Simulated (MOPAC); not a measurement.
**C3H9OP (SMILES CP(C)(C)=O) at PM6-ORG**

Aim: the vertical ionisation energy of C3H9OP at PM6-ORG, from 2 runs. 

Program for the calculation: MOPAC 23.2.5.

4 further runs of the same task are left out: 1 that didn't finish, 3 set aside as unsound or not needed.

### 1 The molecule

C3H9OP has 14 atoms, charge 0, and is taken as a singlet. SMILES: `CP(C)(C)=O`. The shape was relaxed beforehand at PM6-ORG.

Bond lengths: C1–P2 1.848 Å, P2–C3 1.849 Å, P2–C4 1.849 Å, P2–O5 1.501 Å, C1–H6 1.098 Å, C1–H7 1.096 Å, C1–H8 1.098 Å, C3–H9 1.098 Å, C3–H10 1.098 Å, C3–H11 1.096 Å, C4–H12 1.096 Å, C4–H13 1.098 Å, C4–H14 1.098 Å. Some angles: C1–P2–C3 104.4°, C1–P2–C4 104.4°, C1–P2–O5 114.2°, C3–P2–C4 104.4°, C3–P2–O5 114.2°, C4–P2–O5 114.2°, P2–C1–H6 109.0°, P2–C1–H7 111.0°, P2–C1–H8 109.0°, P2–C3–H9 109.0°.

### 2 Vibrational wavenumbers at PM6-ORG

input.mop reads:

```
force thermo(298,398,100) pm6-org aux(precision=6) threads=1
PM6-ORG frequencies

C -1.594423 1 0.536596 1 0.170647 1
P 0.179281 1 0.484295 1 -0.347187 1
C 1.114883 1 0.293761 1 1.235666 1
C 0.363822 1 -1.150693 1 -1.189692 1
O 0.611346 1 1.656167 1 -1.179166 1
H -1.769529 1 1.449909 1 0.754066 1
H -1.854823 1 -0.342664 1 0.770123 1
H -2.227228 1 0.576000 1 -0.725513 1
H 0.988541 1 1.203185 1 1.837436 1
H 2.182632 1 0.179543 1 1.007706 1
H 0.760596 1 -0.576489 1 1.799065 1
H 0.034193 1 -1.967937 1 -0.538828 1
H 1.417157 1 -1.294883 1 -1.463161 1
H -0.232142 1 -1.146835 1 -2.111595 1
```

Run with:

```console
$ mopac input.mop
```

input.out:

```text
MOPAC v23.2.5
PM6-ORG CALCULATION RESULTS
[...]
           Empirical Formula: C3 H9 O P  =    14 atoms
      MOLECULAR POINT GROUP   :   C3v
[...]
 DIPOLE           X         Y         Z       TOTAL
 POINT-CHG.    -2.152     2.774     3.910     5.255
 HYBRID        -0.021     0.027     0.039     0.053
 SUM           -2.173     2.802     3.949     5.308
          GRADIENT NORM =   0.09737
[...]
          ZERO POINT ENERGY      66.395 KCAL/MOL
[...]
 FREQUENCY           119.21         C  1 -- H  7         +16.4% (288.3%)      0.5%
[...]
 FREQUENCY           123.24         C  3 -- H  9         +11.1% (228.5%)      0.7%
[...]
 FREQUENCY          2874.07         C  1 -- H  8         +16.3% ( 40.7%)     96.2%
[...]
 FREQUENCY          2875.65         C  3 -- H 10         +31.6% ( 56.7%)     96.7%
[...]
 FREQUENCY          2877.04         C  3 -- H 11         +40.5% ( 64.3%)     99.6%
[...]
 FREQUENCY          2878.62         C  4 -- H 12         +21.5% ( 46.9%)     99.6%
[...]
   TEMP. (K)   PARTITION FUNCTION   H.O.F.    ENTHALPY  HEAT CAPACITY ENTROPY
                                   KCAL/MOL   CAL/MOLE    CAL/K/MOL  CAL/K/MOL
 298.00  VIB.     0.6166D+02                  3167.5398    21.6542    18.8198
         ROT.     0.4276D+05                   888.2803     2.9808    24.1708
         INT.     0.2636D+07                  4055.8201    24.6350    42.9907
         TRA.     0.8542D+27                  1480.4672     4.9680    39.4697
         TOT.                      -93.262    5536.2872    29.6030    82.4604
 298.00  VIB.     0.6166D+02                  3167.5398    21.6542    18.8198
         ROT.     0.4276D+05                   888.2803     2.9808    24.1708
[...]
           FORCE CONSTANT IN CARTESIAN COORDINATES (Millidynes/A)
    ATOM   CHEMICAL       X               Y               Z
   NUMBER   SYMBOL  FORCE CONSTANT  FORCE CONSTANT  FORCE CONSTANT
      1       C        6.057950        7.344483        7.412139
      2       P        6.913158        7.481973        8.891681
      3       C        7.227355        6.175076        7.412141
      4       C        7.227578        7.195424        6.391571
      5       O        1.966227        2.893839        5.192761
      6       H        1.131813        0.946336        3.243431
      7       H        1.219659        1.517311        2.600349
      8       H        1.132771        3.761742        0.427066
      9       H        0.692599        1.385566        3.243415
     10       H        4.248155        0.646340        0.427083
[...]
 * JOB ENDED NORMALLY *
[...]
```

Run time: 0.1 s. Hardware: 1 thread of Intel Xeon 6975P-C (Granite Rapids), shared host.

### 3 The doublet cation: a single-point energy at PM6-ORG

run.mop reads:

```
pm6-org 1scf disp doublet uhf charge=1 threads=1 aux(precision=6)
C3H9OP

C     -1.594423 1     0.536596 1     0.170647 1
P      0.179281 1     0.484295 1    -0.347187 1
C      1.114883 1     0.293761 1     1.235666 1
C      0.363822 1    -1.150693 1    -1.189692 1
O      0.611346 1     1.656167 1    -1.179166 1
H     -1.769529 1     1.449909 1     0.754066 1
H     -1.854823 1    -0.342664 1     0.770123 1
H     -2.227228 1     0.576000 1    -0.725513 1
H      0.988541 1     1.203185 1     1.837436 1
H      2.182632 1     0.179543 1     1.007706 1
H      0.760596 1    -0.576489 1     1.799065 1
H      0.034193 1    -1.967937 1    -0.538828 1
H      1.417157 1    -1.294883 1    -1.463161 1
H     -0.232142 1    -1.146835 1    -2.111595 1
```

Run with:

```console
$ mopac run.mop
```

run.out:

```text
MOPAC v23.2.5
PM6-ORG CALCULATION RESULTS
[...]
           Empirical Formula: C3 H9 O P  =    14 atoms
      MOLECULAR POINT GROUP   :   C3v
[...]
     SCF FIELD WAS ACHIEVED
[...]
                              SUM =        122.21278 KCAL/MOL = FINAL HEAT OF FORMATION
          TOTAL ENERGY            =       -924.47682 EV
          ELECTRONIC ENERGY       =      -3451.68533 EV
          CORE-CORE REPULSION     =       2527.20851 EV
          COSMO AREA              =        133.06 SQUARE ANGSTROMS
          COSMO VOLUME            =        125.08 CUBIC ANGSTROMS
          IONIZATION POTENTIAL    =         17.116775 EV
          ALPHA SOMO LUMO (EV)    =        -17.542 -4.519
          BETA  SOMO LUMO (EV)    =        -17.117 -8.730
          NO. OF ALPHA ELECTRONS  =         16
          NO. OF BETA  ELECTRONS  =         15
          MOLECULAR WEIGHT        =         92.0773         POINT GROUP:  C3v
[...]
                             CARTESIAN COORDINATES
   1    C       -1.594423000     0.536596000     0.170647000
   2    P        0.179281000     0.484295000    -0.347187000
   3    C        1.114883000     0.293761000     1.235666000
   4    C        0.363822000    -1.150693000    -1.189692000
   5    O        0.611346000     1.656167000    -1.179166000
   6    H       -1.769529000     1.449909000     0.754066000
   7    H       -1.854823000    -0.342664000     0.770123000
   8    H       -2.227228000     0.576000000    -0.725513000
   9    H        0.988541000     1.203185000     1.837436000
  10    H        2.182632000     0.179543000     1.007706000
  11    H        0.760596000    -0.576489000     1.799065000
  12    H        0.034193000    -1.967937000    -0.538828000
  13    H        1.417157000    -1.294883000    -1.463161000
[...]
              NET ATOMIC CHARGES AND DIPOLE CONTRIBUTIONS
  ATOM NO.   TYPE          CHARGE      No. of ELECS.   s-Pop       p-Pop       d-Pop
    1          C          -0.281776        4.2818     1.00000     3.28178
    2          P           0.993552        4.0064     1.20071     2.66993     0.13581
    3          C          -0.332367        4.3324     0.99809     3.33427
    4          C          -0.275750        4.2757     1.00027     3.27548
    5          O          -0.207920        6.2079     1.93013     4.27779
    6          H           0.121760        0.8782     0.87824
    7          H           0.129344        0.8707     0.87066
    8          H           0.120262        0.8797     0.87974
    9          H           0.119615        0.8804     0.88039
   10          H           0.119430        0.8806     0.88057
   11          H           0.121099        0.8789     0.87890
   12          H           0.130383        0.8696     0.86962
[...]
 DIPOLE           X         Y         Z       TOTAL
 POINT-CHG.    -1.044    -2.104     0.997     2.552
 HYBRID         0.207     0.485    -0.294     0.604
 SUM           -0.838    -1.620     0.703     1.954
[...]
                    (S**2)  =    0.758366
[...]
 * JOB ENDED NORMALLY *
[...]
```

Run time: 0.04 s. Hardware: 1 thread of Intel Xeon 6975P-C (Granite Rapids), shared host.

### 4 Summary of results

At PM6-ORG:

| quantity | value |
| --- | --- |
| run 2, PM6-ORG: heat of formation | -93.3 kcal/mol |
| doublet cation: total energy | -33.97390 Eh |
| doublet cation: HOMO energy (over α and β) | -17.12 eV |
| doublet cation: LUMO energy (over α and β) | -8.73 eV |
| doublet cation: dispersion energy | -91.34 kJ/mol |
| doublet cation: heat of formation | 122.2 kcal/mol |
| doublet cation: ⟨S²⟩ | 0.758 |
| vertical ionisation energy (to the doublet cation) | 9.344 eV |

The vertical ionisation energy comes to 9.34 eV (902 kJ/mol).
